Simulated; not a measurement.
The same path of FH + FH + H4Si (9 atoms, charge 0, multiplicity 1) was run 3 times with different band settings. Lost on the way: Si1–H2, H6–F7, H8–F9. Made: Si1–F7, H2–H8, H6–F9.

All numbers below come from RKS PBE0-D4/def2-SVP.

Relaxed end points:

```xyz
9
Properties=species:S:1:pos:R:3
Si -1.071 -0.655 -0.321
H -0.288 -0.562 0.963
H -1.919 -1.875 -0.178
H -0.130 -0.830 -1.459
H -1.923 0.554 -0.452
H 1.345 1.427 -0.068
F 0.669 1.750 -0.627
H 1.275 -0.169 1.114
F 2.042 0.359 1.029
```

```xyz
9
Properties=species:S:1:pos:R:3
Si -1.171 -0.057 -0.779
H 0.950 -1.574 1.254
H -1.769 -0.588 0.472
H -0.338 -1.073 -1.471
H -2.214 0.493 -1.684
H 1.311 1.319 0.446
F -0.193 1.206 -0.374
H 1.320 -0.907 1.228
F 2.106 1.181 0.909
```

Common settings: spring 5.0 eV/Å²; optimiser quadratic models (default); start path through a guess of the saddle point; force threshold 0.05 eV/Å; iteration limit 60; end points relaxed.

| run | movable images | climbing image |
| --- | --- | --- |
| 1 | 5 | yes |
| 2 | 6 | no |
| 3 | 1 | no |

**Question.** What does each run give, and how far can it be trusted?

**Answer.** Run 1: converged after 14 iterations, highest image 1.151 eV above the first end. Neighbouring images differ by up to 1.4 eV, so the band resolves the path poorly. A vibrational analysis at the climbing image gives 2 clearly imaginary modes (1052i, 72i cm⁻¹): a point of higher order, so a lower path passes nearby.
Run 2: converged after 18 iterations, highest image 0.939 eV above the first end. No image climbed, so the highest image needn't sit at the top of the path.
Run 3: converged after 13 iterations, highest image 0.000 eV above the first end. The highest image is an end point: on this band no image between the ends rises above it. So few images can step over the top or miss a turn of the path.
The orbitals stay closed-shell, which can raise the energy where a bond breaks towards radicals; this wasn't checked here.

Wall-clock times: PBE0-D4/def2-SVP relaxation (2 runs, 9 atoms), 3.8 to 5.8 s each; PBE0-D4/def2-SVP vibrational analysis, 17 s; PBE0-D4/def2-SVP path search (3 runs, 9 atoms), 6.7 to 47 s each. They ran on 2 threads of AMD EPYC 9R45 (Zen 5). Launch command: `dft run input.yaml --threads 2 --pin off --max-ram 3072MiB --backend cpu --events-out ev --progress --plain --runs-dir out`. The times give a sense of scale, and aren't a controlled comparison. The hosts were shared with other jobs. The program was a development build.
